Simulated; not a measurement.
System: Si$_{2}$H$_{2}$Cl$_{3}$, charge 0, multiplicity 2. SMILES: [Si](Cl)([SiH2])(Cl)Cl
Geometry from a B3LYP-D3(BJ)/def2-TZVP optimisation:
```
Si
Cl 1 2.0540
Cl 1 2.0540 2 108.76
Cl 1 2.0585 2 107.86 3 -116.75
Si 1 2.3189 2 109.64 4 -123.41
H 5 1.4828 1 111.78 2 -176.48
H 5 1.4829 6 111.46 1 125.92
```
Charge 0, spin multiplicity 2.

Wanted: enthalpy of formation at 298 K, in kcal/mol. Conventions: spin-orbit terms left out; dispersion terms only where a functional's name holds one; non-relativistic; valence correlation only; six Cartesian d functions in 6-31G* and its kin unless marked 5d; open shells spin-unrestricted. CBS marks a two-point X^-3 extrapolation of the correlation energy; Hartree-Fock from the larger set. First-principles rows: single points at B3LYP-D3(BJ) geometries, with unscaled harmonic terms from B3LYP/6-31G* at its own minima, enthalpies of formation by atomisation with measured atoms.

| species | coefficient | E at B3LYP/6-31G*, Eh | E at wB97X-V/def2-TZVPD, Eh | H(298 K) - E, kcal/mol |
|---|---|---|---|---|
| [SiH2][Si](Cl)(Cl)Cl | +1 | -1960.88102 | -1960.66379 | 19.10 |
| Cl atom | -3 | -460.13624 | -460.08005 | - |
| H atom | -2 | -0.50027 | -0.50049 | - |
| Si atom | -2 | -289.37173 | -289.31750 | - |

The atoms take no thermal term, since their enthalpies of formation at 0 K are used: the result is the sum of coefficient times E, plus the molecule's thermal term, plus number times (enthalpy of formation minus H(298) - H(0)) over the atoms. Measured values of the atoms (G2/97 table in ASE), kcal/mol:

```json
[
 {"atom": "Cl", "number": "3", "enthalpy of formation of the gas at 0 K": "28.59", "H(298) - H(0) of the element's standard state": "1.10"},
 {"atom": "H", "number": "2", "enthalpy of formation of the gas at 0 K": "51.63", "H(298) - H(0) of the element's standard state": "1.01"},
 {"atom": "Si", "number": "2", "enthalpy of formation of the gas at 0 K": "106.60", "H(298) - H(0) of the element's standard state": "0.76"}
]
```

Coupled cluster is a level with limits of its own, used here on species with T1 under 0.025 (0.045 for open shells) and stable references: CCSD(T)/CBS(cc-pV(T+d)Z,cc-pV(Q+d)Z). Value to compare with, CCSD(T)/CBS(cc-pV(T+d)Z,cc-pV(Q+d)Z): -78.4 kcal/mol. 1 Eh = 627.5095 kcal/mol.

Task: Compute it at each level from the table, and compare with CCSD(T)/CBS(cc-pV(T+d)Z,cc-pV(Q+d)Z).

Result: 
- B3LYP/6-31G*: the sum of coefficient times E is -0.72830 Eh, or -457.02 kcal/mol; the thermal terms add 19.10; the atoms' measured terms add 395.39. Result: -42.5 kcal/mol. Its difference against CCSD(T)/CBS(cc-pV(T+d)Z,cc-pV(Q+d)Z) is 35.9 kcal/mol.
- wB97X-V/def2-TZVPD: the sum of coefficient times E is -0.78766 Eh, or -494.26 kcal/mol; the thermal terms add 19.10; the atoms' measured terms add 395.39. Result: -79.8 kcal/mol. Its difference against CCSD(T)/CBS(cc-pV(T+d)Z,cc-pV(Q+d)Z) is -1.4 kcal/mol.
